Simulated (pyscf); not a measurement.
`[NH2][Zr]([NH2])([Cl])[Cl]` + `[H]` [doublet] -> `[NH][Zr]([NH2])([Cl])[Cl]` [doublet] + `[H][H]`, a hydrogen abstraction (doublet surface; H–N broken, H–H formed). PySCF, gas phase, ωB97X-D3(BJ)/def2-SVP geometries. Energies in kcal/mol from the separated reactants.

Small-basis levels: PySCF, no dispersion term, spherical d functions. AM1 to PM7: differences of heats of formation from MOPAC. GFN2-xTB: tblite, with the spin-polarisation term added for open shells, which plain GFN2-xTB lacks. Open shells are spin-unrestricted. 

```csv
level,barrier,reaction energy
MP2/6-31G*+LANL2DZ,29.8,+18.1
BP86/6-31G*+LANL2DZ,7.7,+1.8
B3LYP/6-31G*+LANL2DZ,11.6,+2.9
M06-2X/6-31G*+LANL2DZ,18.7,+10.3
PBE/def2-SVP,10.8,+8.9
GFN2-xTB,14.4,+20.6
PM6,-10.5,-32.5
ωB97M-D3(BJ)/def2-TZVP,16.9,+9.0
```

Against the last row the barrier runs from -27.5 (PM6) to +12.8 kcal/mol (MP2/6-31G*+LANL2DZ). At GFN2-xTB, PM6 this geometry lies under one side, so the entry may be no barrier of that level: it is a single point on another level's saddle. ωB97M-D3(BJ)/def2-TZVP has limits of its own. This is the saddle that the search found; another between the same sides may lie lower. The angle at the transferred H is 174°. Open-shell species with a d-block atom are single-reference here; other states, and whether the spin sits on metal or ligand, were not checked. Zr carries the def2 core potential in the def2 rows and that of LANL2DZ in the 6-31G* rows, without spin-orbit coupling.
